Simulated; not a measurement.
Breaking the C1–F2 bond in CF (multiplicity 2 held). Energies count from the point at 1.275 Å.


Signs of static correlation in cc-pVDZ, with CASSCF(11,8), from runs.

```
R (Å)  T1 of restricted CCSD  ⟨S²⟩ of UHF  largest double amplitude of restricted CCSD  weight of the CASSCF reference in MRCISD               CASSCF natural occupations
-----  ---------------------  -----------  -------------------------------------------  ----------------------------------------  ---------------------------------------
1.020                  0.015        0.757                                        0.090                                     0.951  2.00 2.00 1.99 1.99 1.98 1.01 0.02 0.01
1.148                  0.019        0.758                                        0.098                                     0.949  2.00 2.00 1.99 1.98 1.98 1.01 0.03 0.02
1.275                  0.023        0.760                                        0.099                                     0.948  2.00 2.00 1.99 1.98 1.97 1.01 0.03 0.03
1.403                  0.027        0.761                                        0.090                                     0.947  2.00 1.99 1.99 1.97 1.97 1.01 0.04 0.03
1.531                  0.031        0.761                                        0.076                                     0.946  2.00 1.99 1.99 1.97 1.95 1.01 0.05 0.04
1.722                  0.037        0.774                                        0.118                                     0.946  2.00 1.99 1.98 1.96 1.92 1.01 0.09 0.06
1.913                  0.044   (withheld)                                        0.166                                     0.946  2.00 1.99 1.97 1.94 1.86 1.01 0.15 0.09
2.232                  0.068        1.633                                   (withheld)                                     0.946  2.00 1.99 1.96 1.90 1.69 1.01 0.32 0.13
2.551                  0.168        1.717                                        0.306                                     0.947  2.00 2.00 1.96 1.89 1.43 1.00 0.57 0.15
2.934                  0.305        1.758                                        0.140                                     0.949  2.00 2.00 1.99 1.95 1.19 1.00 0.81 0.05
3.444                  0.389        1.758                                        0.131                                     0.949  2.00 2.00 2.00 1.95 1.07 1.00 0.93 0.05
4.081                  0.423        1.758                                        0.131                                     0.949  2.00 2.00 2.00 1.95 1.02 1.00 0.98 0.05
5.102                  0.423        1.758                                        0.130                                     0.949  2.00 2.00 2.00 1.95 1.00 1.00 1.00 0.05
```

### Question
Fill in the missing entries.

### Answer

- 1.913, ⟨S²⟩ of UHF: 1.325
- 2.232, largest double amplitude of restricted CCSD: 0.268

Doubts at one or more of the structures used: a restricted determinant that unrestricted orbitals would lower (RO-CCSD(T)/cc-pVDZ); other coupled-cluster roots lie near (RO-CCSD(T)/cc-pVDZ); T1 above 0.05 (RO-CCSD(T)/cc-pVDZ, U-CCSD(T)/cc-pVDZ); a spin-contaminated determinant (U-CCSD(T)/cc-pVDZ); the program's own flag: large difference (U-CCSD(T)/cc-pVDZ).
